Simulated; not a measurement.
We consider spinel ZnGa₂O₄, described by PBE (PAW).

Run with plane-wave cutoff 520 eV, 8×8×8 k mesh, Fermi–Dirac smearing 0.01 eV, scalar-relativistic PAW data made under PBE.

Cell (relaxed at this level):

Ga₂ZnO₄ has the cubic space group Fd-3m, origin choice 1 (No. 227), the spinel structure, Pearson symbol cF56. Lattice parameters: a = 8.448 Å, b = 8.448 Å, c = 8.448 Å, α = 90.00°, β = 90.00°, γ = 90.00°. Zn on 8b is coordinated by 4 O at 1.999 Å (tetrahedral). Ga on 16c has 6 O at 2.019 Å (octahedral). O on 32e has 1 Zn at 1.999 Å and 3 Ga at 2.019 Å. (Neighbours: up to the widest gap in distance over summed covalent radii, below 1.35, at either atom; cation-cation and far metal-metal contacts left out.)
(The calculation used a cell of 14 atoms; values per cell refer to that cell.)

Give the computed band gap and smallest direct gap on the k points sampled.


band gap: 2.33 eV (indirect)
smallest direct gap on the k points sampled: 2.51 eV

Spin–orbit coupling is not included.

The program is an electronic-structure code.
